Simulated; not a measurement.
# C2H3O (SMILES C=C[O]): UCCSD(T)/aug-cc-pVDZ

Aim: the vertical electron affinity of C2H3O at UCCSD(T)/aug-cc-pVDZ, from 2 runs. 

Program for the calculation: unnamed code.

33 further runs of the same task are left out: 33 set aside as unsound or not needed. Runs told in other sessions of the task aren't counted.

### Step 1. Starting point

C2H3O: 6 atoms, total charge 0, spin state doublet. SMILES: `C=C[O]`. Geometry: relaxed at PBE0-D4/def2-TZVP.

Bond lengths: C1–C2 1.420 Å, C2–O3 1.226 Å, C1–H4 1.083 Å, C1–H5 1.083 Å, C2–H6 1.106 Å. Angles: C1–C2–O3 123.0°, C1–C2–H6 116.8°, O3–C2–H6 120.2°, C2–C1–H4 119.3°, C2–C1–H5 121.1°, H4–C1–H5 119.6°.

### Step 2. A single-point energy at UCCSD(T)/aug-cc-pVDZ

molecule.yaml

```yaml
crystal:
  periodic: [false, false, false]
  atoms:
    - symbol: C
      position_ang: [-0.535600, 0.055800, -0.481000]
    - symbol: C
      position_ang: [0.531200, -0.055700, 0.450000]
    - symbol: O
      position_ang: [0.984900, -1.132800, 0.821000]
    - symbol: H
      position_ang: [-0.977900, -0.844800, -0.889800]
    - symbol: H
      position_ang: [-0.912600, 1.024000, -0.787600]
    - symbol: H
      position_ang: [0.952100, 0.889600, 0.841100]
basis:
  gaussian:
    orbitals: aug-cc-pVDZ
magnetization:
  spin_polarized: true
  initial_magnetization: 1
correlation:
  method: ccsd_t
  frozen_orbitals: {C: 1, H: 0, O: 1}
accuracy: high
scf:
  omitted_lower_state_checks: [cluster_reference, increment]
```

The run is started by

```console
dft run molecule.yaml --threads 1 --pin off --max-ram 2610MiB --events-out events.jsonl --progress --plain --runs-dir runs
```

What it wrote (excerpt; [...] marks lines left out):

```text
Warning: RAYON_NUM_THREADS=1 ignored (pool sized by the plan → 1); use --threads N
Functional definition: HF
  name "HF"
[...]
1866 factors; integrals over basis functions are off by at most 2.9e-9 eV
[...]
mean field -4144.91698451 eV, -152.3228896550 hartree, gradient 2.4e-8 eV, S^2 0.911125; 0 other end points of the search recorded, 0 dependent functions left out
3 core orbitals not correlated: weight in the atoms' cores, before any rotation towards them, 1.000 or more for the frozen orbitals, at most 0.000 for the correlated occupied ones
reference -4144.91698451 eV, -152.3228896550 hartree; 9, 8 occupied and 84, 85 virtual orbitals, 1866 factors
second order -11.60770736 eV of doubles, -0.00000000 eV of singles
cycle   1  -12.06681743 eV  change   -4.6e-1 eV  update   9.8e-2
[...]
cycle  32  -12.67753598 eV  change  -6.0e-10 eV  update  2.1e-10
perturbative correction -0.43807803 eV, -0.0160990706 hartree
Total energy: -4158.03259851 eV, -152.8048795797 hartree
Checks for a lower state left out: cluster_reference, increment
```

Wall time 77 s (1 thread of Arm Neoverse V2, shared host); peak memory 1.3 GiB.

### Step 3. The singlet anion, same level

input.yaml

```yaml
basis:
  gaussian: {orbitals: aug-cc-pVDZ}
crystal:
  periodic: [false, false, false]
  atoms:
    - {symbol: C, position_ang: [-0.535600, 0.055800, -0.481000]}
    - {symbol: C, position_ang: [0.531200, -0.055700, 0.450000]}
    - {symbol: O, position_ang: [0.984900, -1.132800, 0.821000]}
    - {symbol: H, position_ang: [-0.977900, -0.844800, -0.889800]}
    - {symbol: H, position_ang: [-0.912600, 1.024000, -0.787600]}
    - {symbol: H, position_ang: [0.952100, 0.889600, 0.841100]}
total_charge: -1
accuracy: high
correlation: {method: ccsd_t, frozen_orbitals: {C: 1, H: 0, O: 1}}
scf: {omitted_lower_state_checks: [cluster_reference, increment]}
```

The run is started by

```console
dft run input.yaml --threads 1 --pin off --max-ram 2610MiB --events-out events.jsonl --progress --plain --runs-dir runs
```

What it wrote (excerpt; [...] marks lines left out):

```text
Warning: RAYON_NUM_THREADS=1 ignored (pool sized by the plan → 1); use --threads N
[... 2 set-up lines as earlier in the session ...]
[...]
1866 factors; integrals over basis functions are off by at most 2.9e-9 eV
[...]
mean field -4144.98928368 eV, -152.3255466005 hartree, gradient 1.8e-8 eV, S^2 0.000000; 0 other end points of the search recorded, 0 dependent functions left out
3 core orbitals not correlated: weight in the atoms' cores, before any rotation towards them, 1.000 or more for the frozen orbitals, at most 0.000 for the correlated occupied ones
reference -4144.98928368 eV, -152.3255466005 hartree; 9, 9 occupied and 84, 84 virtual orbitals, 1866 factors
second order -13.48092243 eV of doubles, -0.00000000 eV of singles
cycle   1  -13.47835566 eV  change    2.6e-3 eV  update   1.1e-1
[...]
cycle  27  -13.96416631 eV  change  -2.3e-12 eV  update   1.0e-9
perturbative correction -0.56815717 eV, -0.0208793908 hartree
Total energy: -4159.52160716 eV, -152.8595996381 hartree
Checks for a lower state left out: cluster_reference, increment
```

Run time: 20 s. Hardware: 1 thread of Arm Neoverse V2, shared host; peak memory 0.71 GiB.

### Step 4. Results

At UCCSD(T)/aug-cc-pVDZ, 3 core orbitals frozen:

| quantity | value |
| --- | --- |
| doublet C2H3O: total energy | -152.80488 Eh |
| doublet C2H3O: correlation energy (3 core orbitals frozen) | -482.0 mEh |
| doublet C2H3O: (T) correction | -16.10 mEh |
| doublet C2H3O: ⟨S²⟩ of the reference determinant | 0.911 |
| doublet C2H3O: T1 diagnostic | 0.032 |
| singlet anion: total energy | -152.85960 Eh |
| singlet anion: correlation energy (3 core orbitals frozen) | -534.1 mEh |
| singlet anion: (T) correction | -20.88 mEh |
| singlet anion: T1 diagnostic | 0.019 |
| vertical electron affinity (to the singlet anion) | 1.489 eV |

In words: At fixed nuclei the extra electron is bound by 1.49 eV (144 kJ/mol). ⟨S²⟩ (doublet C2H3O) is 0.91 where a pure doublet has 0.75: the reference is spin-contaminated. The triples (doublet C2H3O) make up 3.3 % of the correlation energy. The triples (singlet anion) make up 3.9 % of the correlation energy.
